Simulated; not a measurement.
`OC(O)F` + HCl → `OC(F)Cl` + H₂O  (substitution at a C–O bond)

Isolated molecules relaxed with PBE0-D4/def2-TZVP; ΔE leaves out vibrations. CCSD(T)/CBS adds triple-zeta CCSD(T) − MP2 to the extrapolated MP2 energy (def2 sets, frozen cores). This one scheme is used for every species. DFT in def2-TZVPP. One conformer a species, not always the lowest.

```
             level  ΔE (kJ/mol)
          PBE-QIDH         22.0
SCS-MP2/def2-TZVPP         21.3
```

Q: What does CCSD(T)/CBS give? (Estimate.)

A: Computed: +16.4 kJ/mol. The listed levels differ from it by 5.6, 4.9 kJ/mol.

Largest T1 diagnostic among the species: 0.011.

Leaving LDA and LC-ωPBE aside and taking each functional with its dispersion term where it has one, the values, not all of them listed here, spread over 15.6 kJ/mol, from revPBE-D4 to BHLYP-D4. LDA lies +7.3 kJ/mol from PBE without D4. At CCSD(T), def2-SVP lies +27.9 kJ/mol from the extrapolated value and def2-TZVPP +7.5 kJ/mol.

CCSD(T)/CBS has its own doubt, a few kJ/mol and more with outer-core shells, so smaller differences from it don't rank the levels.

Wall-clock times of runs on species here (2 to 7 atoms): CCSD(T)/def2-SVP single point (4 runs), 0.1 to 2.1 s each; PBE0-D4/def2-TZVP vibrational analysis (4 runs), 0.8 to 60 s each. They ran on 2 threads of Arm Neoverse V1 or Arm Neoverse V2 (where recorded). Some hosts were shared, and the program was a development build.
